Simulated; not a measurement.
## A barrier at the coupled-cluster level

Start structure (SiH4SF, doublet), relaxed at PBE0-D4/def2-TZVP:

H1  (-0.482, -1.039, 0.270)
Si2  (0.783, -0.329, 0.583)
F3  (0.745, 1.088, -0.167)
S4  (-2.444, 0.272, -1.430)
H5  (0.898, -0.080, 2.038)
H6  (1.950, -1.089, 0.078)
H7  (-1.450, 1.177, -1.373)
(Å)

The step: SiH₃F ([F][SiH3]) + HS → SiH₂F ([F][SiH2]) + H₂S; bonds formed: H1–S4; bonds broken: H1–Si2. Computed with an electronic-structure code (basis: def2-TZVPP and def2-QZVPP); correlated methods freeze the cores; orbitals are unrestricted. Extrapolation: Hartree–Fock as exp(−7.88 √X), correlation as X^−2.97. Energies below are by CCSD(T) at an estimated basis limit (MP2 extrapolated from triple and quadruple zeta, plus CCSD(T) − MP2 in triple zeta).

Task: What are the electronic barrier and the energy of the step, from the start structure to the end structure? (To be estimated.)

Result: By the calculation: Barrier 9.01 kcal/mol; step energy 3.33 kcal/mol (uphill); reverse barrier, their difference, 5.67 kcal/mol. Barrier and step energy count from the start structure, the reverse barrier from the end structure.

The saddle point: One imaginary mode of 406i cm⁻¹.
| pair | start (Å) | saddle (Å) | end (Å) |
| --- | --- | --- | --- |
| H1–S4 | 2.91 | 1.50 | 1.34 |
| H1–Si2 | 1.48 | 1.85 | 3.64 |

Zero-point energy (harmonic, PBE0-D4): ZPE is 21.57 kcal/mol at the start and 19.48 kcal/mol at the saddle, so the barrier goes from 9.01 to 6.92 kcal/mol.

The T1 diagnostic stays at or below 0.015. ⟨S²⟩ of the unrestricted Hartree–Fock references: 0.75 to 0.79 (a pure state has 0.75). The start structure is not quite a true minimum (one mode of 34i cm⁻¹).

Radical steps of this kind take place in plasma deposition and etching.

Labels in which every atom is bracketed show which atoms are joined, not bond orders.

For scale, one of the runs: CCSD(T)/def2-TZVPP, 171 basis functions (an equivalent command: `dft run in.yaml --threads 4`). The run took 35 s on 4 CPU threads (shared host), with 3.4 GiB of host memory at its peak.
